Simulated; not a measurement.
Isobutene (C4H8), triplet, at a GFN2-xTB geometry with the CH2 group twisted about perpendicular to the carbon plane (a higher spin typed on purpose: the ground state is the closed-shell singlet with an untwisted double bond). Base run: the program with HF/STO-3G.

The input:
Input:
```yaml
crystal:
  periodic: [false, false, false]
  atoms:
    - {symbol: C, position_ang: [-1.15624507, -0.87916860, -0.04051442]}
    - {symbol: C, position_ang: [-0.01256111, 0.08350426, 0.01189816]}
    - {symbol: C, position_ang: [1.36521109, -0.48911726, -0.09391931]}
    - {symbol: C, position_ang: [-0.22788925, 1.49221281, 0.14524560]}
    - {symbol: H, position_ang: [-1.01654276, -1.68594538, 0.68395579]}
    - {symbol: H, position_ang: [-1.22938198, -1.34750214, -1.02810732]}
    - {symbol: H, position_ang: [-2.09715668, -0.37703551, 0.16949563]}
    - {symbol: H, position_ang: [1.59582270, -1.11669389, 0.77353669]}
    - {symbol: H, position_ang: [2.11067560, 0.29966423, -0.15358709]}
    - {symbol: H, position_ang: [1.45354928, -1.12579148, -0.97865012]}
    - {symbol: H, position_ang: [-0.35123030, 2.13528041, -0.71439919]}
    - {symbol: H, position_ang: [-0.27682982, 1.97343663, 1.11149528]}
basis:
  gaussian:
    orbitals: STO-3G
hamiltonian:
  xc: hf
magnetization: {spin_polarized: true, initial_magnetization: 2}
```

The base run was repeated with changes; each row names its change, and settings that it needs were set with it.

| change | ΔE vs base (kcal/mol) | <S^2> |
|---|---|---|
| base | 0.000 | 2.014 |
| charge = 1; multiplicity = 2 | 127.0 | 0.764 |
| charge = 0; multiplicity = 7; reference = restricted open-shell | 788.9 | 12.000 |
| charge = 0; multiplicity = 1 | 92.9 | 0.000 |
| charge = 1; multiplicity = 4; reference = restricted open-shell | 255.2 | 3.750 |
| charge = 1; multiplicity = 4 | 252.0 | 3.764 |
| charge = -1; multiplicity = 2; reference = restricted open-shell | 156.3 | 0.750 |
| charge = 0; multiplicity = 7 | 784.7 | 12.013 |
| charge = -1; multiplicity = 2 | 153.7 | 0.763 |
| reference = restricted open-shell | ___ | 2.000 |
| charge = 2; multiplicity = 3; reference = restricted open-shell | ___ | 2.000 |
| charge = 0; multiplicity = 5 | ___ | ___ |
| charge = 2; multiplicity = 3 | ___ | ___ |

Question: Some entries are withheld; supply them.

Answer: 
- reference = restricted open-shell, ΔE vs base (kcal/mol): 3.04
- charge = 2; multiplicity = 3; reference = restricted open-shell, ΔE vs base (kcal/mol): 563.3
- charge = 0; multiplicity = 5, ΔE vs base (kcal/mol): 389.0
- charge = 0; multiplicity = 5, <S^2>: 6.016
- charge = 2; multiplicity = 3, ΔE vs base (kcal/mol): 558.9
- charge = 2; multiplicity = 3, <S^2>: 2.021

All states are at the same twisted geometry, so the differences are vertical. The multiplicity = 1 row is the closed-shell solution, which describes the broken π bond poorly; the lowest singlet at this geometry is an open-shell diradical close to the triplet, and is not in the table. Another spin state of an ion may lie lower. Anions depend strongly on diffuse functions, and one that lies above the neutral species isn't bound at this level. A row whose <S^2> is well above S(S+1) is a mixture of spin states.
